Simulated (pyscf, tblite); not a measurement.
Routes from HO–SiH₂• (SMILES O[SiH2])

Candidate steps break at most two bonds and form at most two. Each was searched with GFN2-xTB (tblite) first. Structures and frequencies: ωB97X-D3(BJ)/def2-SVP in PySCF. Energies: ωB97M-D3(BJ)/def2-TZVP, kcal/mol, from the reactant's lowest minimum found, doublet surface; ΔG‡ with ideal gas, 1 atm, RRHO with modes under 100 cm⁻¹ raised to 100, one conformer, R ln 2 for chiral ones without a mode under 150 cm⁻¹.

```json
[
 {"products": "•O–SiH₃", "type": "hydrogen shift", "ΔE‡": "45.6", "ΔE": "+24.9", "ΔG‡ 298 K": "42.9", "ΔG‡ 900 K": "45.0", "ν‡ (cm⁻¹)": "1734i"},
 {"products": "[O=SiH]• + H₂", "type": "elimination", "ΔE‡": "62.1", "ΔE": "+39.1", "ΔG‡ 298 K": "58.7", "ΔG‡ 900 K": "60.3", "ν‡ (cm⁻¹)": "1621i"}
]
```

Candidates for which no direct saddle was found, with how the search ended (this doesn't prove that none exists):
- O + SiH₃: products over 85 kcal/mol up at GFN2-xTB; not searched further
- HO–SiH: + H: saddle search did not converge
- O=SiH₂ + H: search ended on a saddle between other species
- OH + SiH₂: no maximum along the driven path

No barriers are given for plain bond fissions (such as loss of H or OH) or for candidates not yet searched, and one of them may be faster. Each barrier is that of the saddle found; lower ones may exist. The orbital near-degeneracy of the XH₃O or XH₃S radical is left out.
